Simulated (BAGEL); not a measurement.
# C2H5NO (Acetaldoxime): PBE0/def2-SVP (density fitting with qzvpp-jkfit)

What is the energy change on altering one bond length of C2H5NO (Acetaldoxime) at PBE0/def2-SVP (density fitting with qzvpp-jkfit)? 

The results are computed with BAGEL 1.2.2.

2 further runs of the same task are left out: 2 set aside as unsound or not needed. Runs told in other sessions of the task aren't counted.

## Step 1: The system as given

C2H5NO: 9 atoms, total charge 0, spin state singlet. As SMILES, `C/C=N/O`. The shape is that of a GFN2-xTB optimisation. This is one conformer, not always the lowest.

Bond lengths: C1–C2 1.484 Å, C2–N3 1.260 Å, N3–O4 1.395 Å, C1–H5 1.089 Å, C1–H6 1.086 Å, C1–H7 1.089 Å, C2–H8 1.092 Å, O4–H9 0.967 Å. Some angles: C1–C2–N3 120.0°, C2–N3–O4 115.7°, C1–C2–H8 117.8°, N3–C2–H8 122.2°, C2–C1–H5 109.7°, C2–C1–H6 110.3°, C2–C1–H7 109.8°, N3–O4–H9 104.2°, H5–C1–H6 109.6°, H5–C1–H7 107.9°.

## Step 2: The energy at PBE0/def2-SVP (density fitting with qzvpp-jkfit)

Contents of input.json:

```json
{ "bagel" : [

{
  "title" : "molecule",
  "basis" : "svp",
  "df_basis" : "qzvpp-jkfit",
  "angstrom" : true,
  "geometry" : [
    { "atom" : "C", "xyz" : [   -0.999910,    0.591080,    0.691300 ] },
    { "atom" : "C", "xyz" : [   -0.180670,   -0.227120,   -0.236240 ] },
    { "atom" : "N", "xyz" : [    1.076220,   -0.144370,   -0.206960 ] },
    { "atom" : "O", "xyz" : [    1.757500,   -0.948700,   -1.120260 ] },
    { "atom" : "H", "xyz" : [   -1.610720,   -0.060600,    1.314540 ] },
    { "atom" : "H", "xyz" : [   -0.358960,    1.201220,    1.321310 ] },
    { "atom" : "H", "xyz" : [   -1.670660,    1.233610,    0.122110 ] },
    { "atom" : "H", "xyz" : [   -0.703640,   -0.887990,   -0.929880 ] },
    { "atom" : "H", "xyz" : [    2.690850,   -0.757130,   -0.955920 ] }
  ]
},
{ "title" : "ks", "xc_func" : "pbe0" },
{ "title" : "print", "file" : "orbitals.molden", "orbitals" : true }

]}
```

The run is started by

```console
$ BAGEL_NUM_THREADS=1 BAGEL input.json > input.out
```

Output:

```text
* using 1 threads per process

  ===============================================================
  ===============================================================

  *** Geometry ***

  { "atom" : "C", "xyz" : [     -1.889556,      1.116979,      1.306368 ] },
  { "atom" : "C", "xyz" : [     -0.341417,     -0.429195,     -0.446429 ] },
  { "atom" : "N", "xyz" : [      2.033761,     -0.272820,     -0.391098 ] },
  { "atom" : "O", "xyz" : [      3.321194,     -1.792783,     -2.116985 ] },
  { "atom" : "H", "xyz" : [     -3.043820,     -0.114517,      2.484121 ] },
  { "atom" : "H", "xyz" : [     -0.678336,      2.269977,      2.496914 ] },
  { "atom" : "H", "xyz" : [     -3.157090,      2.331185,      0.230754 ] },
  { "atom" : "H", "xyz" : [     -1.329687,     -1.678058,     -1.757219 ] },
  { "atom" : "H", "xyz" : [      5.084970,     -1.430768,     -1.806427 ] },

  Number of auxiliary basis functions:      394

  Since a DF basis is specified, we compute 2- and 3-index integrals:
    o Being stored without compression. Storage requirement is 0.021 GB

  Number of basis functions:       81
  Number of electrons      :       32

    * METHOD: MOLECULE                             0.15

  *** Kohn-Sham DFT ***

    * Removing 15881 points whose weight is below 1.00e-10
    * Grid points: 118273

  === Nuclear Repulsion ===
   117.5378855714

       - DIIS with orbital gradients will be used.

  === KS iteration (pbe0 / svp) ===
      0       -172.58480933          0.14202245           0.29
      1       -125.10382704          0.16515884           0.27
      2       -156.29844694          0.18221675           0.27
      3       -190.59649937          0.11293467           0.27
      4       -205.52531140          0.07123988           0.27
      5       -199.76151370          0.10767391           0.27
      6       -208.45262926          0.02557471           0.27
      7       -208.44860403          0.02514659           0.27
      8       -208.68468790          0.01071615           0.27
      9       -208.72055970          0.00660179           0.27
     10       -208.73664964          0.00123886           0.27
     11       -208.73724546          0.00029927           0.28
     12       -208.73727948          0.00010310           0.27
     13       -208.73728335          0.00002710           0.28
     14       -208.73728360          0.00001116           0.28
     15       -208.73728364          0.00000324           0.27
     16       -208.73728365          0.00000083           0.28
     17       -208.73728365          0.00000010           0.28
     18       -208.73728365          0.00000005           0.28
     19       -208.73728365          0.00000002           0.28
     20       -208.73728365          0.00000001           0.28
     21       -208.73728365          0.00000000           0.28
    * SCF iteration converged.

    * Permanent dipole moment:
           (    0.172152,    -0.081023,    -0.096793) a.u.

    * METHOD: KS                                   6.68

    * METHOD: PRINT                                0.02

  ===============================================================
```

It took 7.2 s on 1 thread of Arm Neoverse V1, shared host; peak memory 0.43 GiB.

## Step 3: The distorted shape

Contents of input.json:

```json
{ "bagel": [

{
  "title": "molecule",
  "basis": "svp",
  "df_basis": "qzvpp-jkfit",
  "angstrom": true,
  "geometry": [
    { "atom": "C", "xyz": [   -1.320375,    0.286020,    0.376305 ] },
    { "atom": "C", "xyz": [   -0.501135,   -0.532180,   -0.551235 ] },
    { "atom": "N", "xyz": [    0.755755,   -0.449430,   -0.521955 ] },
    { "atom": "O", "xyz": [    1.437035,   -1.253760,   -1.435255 ] },
    { "atom": "H", "xyz": [   -1.931185,   -0.365660,    0.999545 ] },
    { "atom": "H", "xyz": [   -0.358960,    1.201220,    1.321310 ] },
    { "atom": "H", "xyz": [   -1.991125,    0.928550,   -0.192885 ] },
    { "atom": "H", "xyz": [   -1.024105,   -1.193050,   -1.244875 ] },
    { "atom": "H", "xyz": [    2.370385,   -1.062190,   -1.270915 ] }
  ]
},
{
  "title": "ks",
  "xc_func": "pbe0"
},
{
  "title": "print",
  "file": "orbitals.molden",
  "orbitals": true
}

]}
```

The run is started by

```console
$ BAGEL_NUM_THREADS=1 BAGEL input.json > input.out
```

Output:

```text
* using 1 threads per process

  ===============================================================
  ===============================================================

  *** Geometry ***

  { "atom" : "C", "xyz" : [     -2.495147,      0.540499,      0.711113 ] },
  { "atom" : "C", "xyz" : [     -0.947008,     -1.005674,     -1.041683 ] },
  { "atom" : "N", "xyz" : [      1.428170,     -0.849300,     -0.986352 ] },
  { "atom" : "O", "xyz" : [      2.715603,     -2.369263,     -2.712239 ] },
  { "atom" : "H", "xyz" : [     -3.649411,     -0.690997,      1.888866 ] },
  { "atom" : "H", "xyz" : [     -0.678336,      2.269977,      2.496914 ] },
  { "atom" : "H", "xyz" : [     -3.762681,      1.754705,     -0.364500 ] },
  { "atom" : "H", "xyz" : [     -1.935278,     -2.254538,     -2.352473 ] },
  { "atom" : "H", "xyz" : [      4.479378,     -2.007248,     -2.401681 ] },

  Number of auxiliary basis functions:      394

  Since a DF basis is specified, we compute 2- and 3-index integrals:
    o Being stored without compression. Storage requirement is 0.021 GB

  Number of basis functions:       81
  Number of electrons      :       32

    * METHOD: MOLECULE                             0.15

  *** Kohn-Sham DFT ***

    * Removing 15280 points whose weight is below 1.00e-10
    * Grid points: 118874

  === Nuclear Repulsion ===
   115.9776012853

       - DIIS with orbital gradients will be used.

  === KS iteration (pbe0 / svp) ===
      0       -172.97164083          0.13962542           0.31
      1       -127.14674251          0.16091640           0.29
      2       -157.22011011          0.18108348           0.29
      3       -191.08221759          0.11197360           0.29
      4       -206.94410395          0.05973806           0.29
      5       -204.80251308          0.07830361           0.29
      6       -208.45425612          0.02205853           0.29
      7       -208.53929000          0.01645477           0.29
      8       -208.63198322          0.00780499           0.29
      9       -208.65766366          0.00310853           0.29
     10       -208.66170035          0.00053288           0.29
     11       -208.66177832          0.00029523           0.30
     12       -208.66181641          0.00004862           0.29
     13       -208.66181742          0.00001859           0.29
     14       -208.66181753          0.00000845           0.29
     15       -208.66181756          0.00000135           0.29
     16       -208.66181756          0.00000039           0.29
     17       -208.66181756          0.00000043           0.29
     18       -208.66181756          0.00000006           0.29
     19       -208.66181756          0.00000004           0.29
     20       -208.66181756          0.00000001           0.29
    * SCF iteration converged.

    * Permanent dipole moment:
           (    0.195319,     0.022503,     0.014387) a.u.

    * METHOD: KS                                   6.81

    * METHOD: PRINT                                0.02

  ===============================================================
```

Run time: 7.2 s. Hardware: 1 thread of Arm Neoverse V1, shared host; peak memory 0.43 GiB.

## Step 4: Summary of results

At PBE0/def2-SVP (density fitting with qzvpp-jkfit):

| quantity | value |
| --- | --- |
| first shape: total energy | -208.73728 Eh |
| first shape: dipole moment | 0.54 D |
| first shape: HOMO energy | -7.25 eV |
| first shape: LUMO energy | 0.48 eV |
| first shape: HOMO–LUMO gap | 7.74 eV |
| distorted shape: total energy | -208.66182 Eh |
| distorted shape: dipole moment | 0.50 D |
| distorted shape: HOMO energy | -7.33 eV |
| distorted shape: LUMO energy | 0.02 eV |
| distorted shape: HOMO–LUMO gap | 7.35 eV |
| energy change with the C1–H6 bond stretched from 1.086 to 1.629 Å | 2.054 eV |

**Reading.** With the C1–H6 bond stretched from 1.086 to 1.629 Å the energy rises by 2.05 eV (198 kJ/mol). The first shape isn't relaxed at this level, so the change isn't measured from a minimum.
